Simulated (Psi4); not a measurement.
**MP3/def2-SVPD run of C3H2O (2-cyclopropen-1-one)**

What is the vertical singlet–triplet gap of C3H2O (2-cyclopropen-1-one) at MP3/def2-SVPD? 

The calculation is run with Psi4 1.11.

1 further run of the same task is left out (set aside as unsound or not needed).

## Step 1: The system as given

C3H2O: 6 atoms, total charge 0, spin state singlet. As SMILES, `O=c1cc1`. Geometry: relaxed at PBE0-D4/def2-TZVP.

Bond lengths: O1–C2 1.196 Å, C2–C3 1.424 Å, C2–C4 1.424 Å, C3–C4 1.339 Å, C3–H5 1.083 Å, C4–H6 1.083 Å. Angles: O1–C2–C3 152.0°, O1–C2–C4 152.0°, C3–C2–C4 56.1°, C2–C3–C4 62.0°, C2–C4–C3 62.0°, C2–C3–H5 154.0°, C4–C3–H5 144.1°, C2–C4–H6 154.0°, C3–C4–H6 144.1°.

## Step 2: The energy at MP3/def2-SVPD

Contents of input.json:

```json
{
  "schema_name": "qcschema_input",
  "schema_version": 1,
  "molecule": {
    "schema_name": "qcschema_molecule",
    "schema_version": 2,
    "symbols": ["O", "C", "C", "C", "H", "H"],
    "geometry": [-0.03667958, -3.51632678, 1.60968761, -0.01523119, -1.46062601, 0.6686229, 1.11323766, 0.43348428, -0.8735637, -1.09868677, 0.96357135, 0.23404258, 2.57327786, 1.17769622, -2.09857866, -2.53589908, 2.40220095, 0.45982706],
    "molecular_charge": 0,
    "molecular_multiplicity": 1,
    "fix_symmetry": "c1",
    "fix_com": true,
    "fix_orientation": true
  },
  "driver": "energy",
  "model": {
    "method": "mp3",
    "basis": "def2-SVPD"
  },
  "keywords": {
    "reference": "rhf",
    "puream": true,
    "e_convergence": 1e-09,
    "d_convergence": 1e-08,
    "scf_type": "pk",
    "num_frozen_docc": 4,
    "mp_type": "conv"
  }
}
```

Run with:

```sh
$ psi4 --qcschema input.json -n 1 --memory 2200MB
```

stdout:

```text
[...]
  Running in c1 symmetry.
[...]
  Nuclear repulsion =   96.039462989063168
[...]
  Multiplicity = 1
[...]
  Nalpha       = 14
  Nbeta        = 14
[...]
    Number of basis functions: 99
[...]
   @RHF iter   1:  -189.31113387090051   -4.88763e-01   4.48436e-03 ADIIS/DIIS
[...]
   @RHF iter  12:  -189.39851030270347   -2.61480e-12   1.91626e-09 DIIS
[...]
    Orbital Energies [Eh]
    ---------------------
    Doubly Occupied:
       1A    -20.533422     2A    -11.366154     3A    -11.306104
       4A    -11.304445     5A     -1.370432     6A     -1.217098
       7A     -0.816566     8A     -0.790584     9A     -0.673048
      10A     -0.613636    11A     -0.587992    12A     -0.562677
      13A     -0.424117    14A     -0.396768
[...]
  @RHF Final Energy:  -189.39851030270347
   => Energetics <=
    Nuclear Repulsion Energy =             96.0394629890631677
    One-Electron Energy =                -446.9498635369094472
    Two-Electron Energy =                 161.5118902451428085
    Total Energy =                       -189.3985103027034711
[...]
 Multipole Moments:
 ------------------------------------------------------------------------------------
     Multipole            Electronic (a.u.)      Nuclear  (a.u.)        Total (a.u.)
 ------------------------------------------------------------------------------------
 L = 1.  Multiply by 2.5417464519 to convert [e a0] to [Debye]
 Dipole X            :          0.2787578           -0.2601397            0.0186182
 Dipole Y            :         26.7158222          -24.9321393            1.7836829
 Dipole Z            :        -12.2298859           11.4133600           -0.8165259
 Magnitude           :                                                    1.9617813
[...]
	SCS-MP2 Total Energy (a.u.)        :  -189.95486495032077
	SOS-MP2 Total Energy (a.u.)        :  -189.94626941473027
[...]
	SOS-PI-MP2 Total Energy (a.u.)     :  -189.98840473104002
[...]
	MP2 Total Energy (a.u.)            :  -189.97205602150183
[...]
	SCS-MP3 Total Energy (a.u.)        :  -189.95701300285850
[...]
	MP3 Total Energy (a.u.)            :  -189.98064823165274
[...]
```

The result, in JSON:

```text
{
 "driver": "energy",
 "model": {
  "method": "mp3",
  "basis": "def2-SVPD"
 },
 "success": true,
 "return_result": -189.98064823165274,
 "properties": {
  "calcinfo_nbasis": 99,
  "calcinfo_nmo": 99,
  "calcinfo_nalpha": 14,
  "calcinfo_nbeta": 14,
  "calcinfo_natom": 6,
  "nuclear_repulsion_energy": 96.03946298906317,
  "return_energy": -189.98064823165274,
  "scf_one_electron_energy": -446.94986353690945,
  "scf_two_electron_energy": 161.5118902451428,
  "scf_dipole_moment": [0.01861817319578063, 1.7836828812553094, -0.8165258945193141],
  "scf_total_energy": -189.39851030270347,
  "scf_iterations": 12,
  "mp2_same_spin_correlation_energy": -0.15219255570081236,
  "mp2_opposite_spin_correlation_energy": -0.42135316309754345,
  "mp2_singles_energy": 0.0,
  "mp2_doubles_energy": -0.5735457187983558,
  "mp2_correlation_energy": -0.573545718798357,
  "mp2_total_energy": -189.97205602150183
 }
}
```

Run time: 12 s. Hardware: 1 thread of AMD EPYC 9B14 (Zen 4), shared host; peak memory 0.96 GiB.

## Step 3: The triplet, same level

Contents of run.py:

```python
import psi4

psi4.set_memory(2200000000)
psi4.set_num_threads(1)
psi4.core.set_output_file('c3h2o.out', False)

molecule = psi4.geometry("""
0 3
O
C 1 1.196452
C 2 1.423815 1 151.95792
C 3 1.338765 2 61.95721 1 -179.99888
H 3 1.082711 4 144.0785 2 179.99963
H 4 1.082709 3 144.07581 5 -0.00233
symmetry c1
""")

options = {'basis': 'def2-SVPD', 'reference': 'uhf', 'puream': True, 'e_convergence': 1e-09, 'd_convergence': 1e-08, 'scf_type': 'pk', 'num_frozen_docc': 4, 'maxiter': 100, 'mp_type': 'conv'}
psi4.set_options(options)

E = psi4.energy("mp3")
print(f'total energy {E:.8f} hartree = {E * 27.211386:.5f} eV')
for k, v in sorted(psi4.core.scalar_variables().items()):
    print(f'{k:45s} {v:18.10f}')
```

Run with:

```sh
$ python run.py
```

c3h2o.out:

```text
[...]
  Running in c1 symmetry.
[...]
  Nuclear repulsion =   96.039461330785684
[...]
  Multiplicity = 3
[...]
  Nalpha       = 15
  Nbeta        = 13
[...]
    Number of basis functions: 99
[...]
   @UHF iter   1:  -189.17013796225234   -3.47766e-01   3.84881e-03 DIIS/ADIIS
[...]
   @UHF iter  17:  -189.26936993747674   -4.57590e-12   6.96038e-09 DIIS
[...]
   @S^2 Observed:                2.110530344E+00
[...]
    Orbital Energies [Eh]
    ---------------------
    Alpha Occupied:
       1A    -20.702763     2A    -11.376765     3A    -11.259797
       4A    -11.258410     5A     -1.521891     6A     -1.217516
       7A     -0.832147     8A     -0.816968     9A     -0.744053
      10A     -0.740134    11A     -0.683756    12A     -0.549888
      13A     -0.526240    14A     -0.479532    15A     -0.231993
    Alpha Virtual:
      16A      0.099952    17A      0.115836    18A      0.119547
      19A      0.159903    20A      0.170337    21A      0.170767
      22A      0.174447    23A      0.226911    24A      0.270491
      25A      0.277668    26A      0.290379    27A      0.311518
[...]
  @UHF Final Energy:  -189.26936993747674
   => Energetics <=
    Nuclear Repulsion Energy =             96.0394613307856844
    One-Electron Energy =                -446.1851032503655006
    Two-Electron Energy =                 160.8762719821030771
    Total Energy =                       -189.2693699374767391
  UHF NO Occupations:
  HONO-2 :   13  A 1.9668544
  HONO-1 :   14  A 1.0000000
[...]
 Multipole Moments:
 ------------------------------------------------------------------------------------
     Multipole            Electronic (a.u.)      Nuclear  (a.u.)        Total (a.u.)
 ------------------------------------------------------------------------------------
 L = 1.  Multiply by 2.5417464519 to convert [e a0] to [Debye]
 Dipole X            :          0.0000279           -0.0000376           -0.0000097
 Dipole Y            :         -0.0000148            0.0000040           -0.0000108
 Dipole Z            :         -2.7287377            3.0250634            0.2963257
 Magnitude           :                                                    0.2963257
[...]
	SCS-MP2 Total Energy (a.u.)        :  -189.78173637059666
	SOS-MP2 Total Energy (a.u.)        :  -189.77228885984556
[...]
	SOS-PI-MP2 Total Energy (a.u.)     :  -189.81097493079702
[...]
	MP2 Total Energy (a.u.)            :  -189.80063139209875
[...]
	SCS-MP3 Total Energy (a.u.)        :  -189.78719843680355
[...]
	MP3 Total Energy (a.u.)            :  -189.82247965692633
[...]
```

Wall time 29 s (1 thread of AMD EPYC 9B14 (Zen 4), shared host); peak memory 1 GiB.

## Step 4: Summary of results

At MP3/def2-SVPD, 4 core orbitals frozen:

| quantity | value |
| --- | --- |
| singlet: total energy | -189.98065 Eh |
| singlet: HOMO energy (Hartree–Fock orbitals) | -10.80 eV |
| singlet: LUMO energy (Hartree–Fock orbitals) | 2.35 eV |
| singlet: HOMO–LUMO gap (Hartree–Fock orbitals) | 13.15 eV |
| singlet: correlation energy (4 core orbitals frozen) | -582.1 mEh |
| triplet: total energy | -189.82248 Eh |
| triplet: HOMO energy (Hartree–Fock orbitals) (highest over α and β) | -6.31 eV |
| triplet: LUMO energy (Hartree–Fock orbitals) (lowest over α and β) | 0.32 eV |
| triplet: correlation energy (4 core orbitals frozen) | -553.1 mEh |
| triplet: ⟨S²⟩ of the reference determinant | 2.111 |
| vertical energy of the triplet above the singlet | 4.304 eV |

What this shows: At this shape the triplet lies 4.30 eV (99 kcal/mol) above the singlet. ⟨S²⟩ (triplet) is 2.11 where a pure triplet has 2.00: the reference is spin-contaminated.
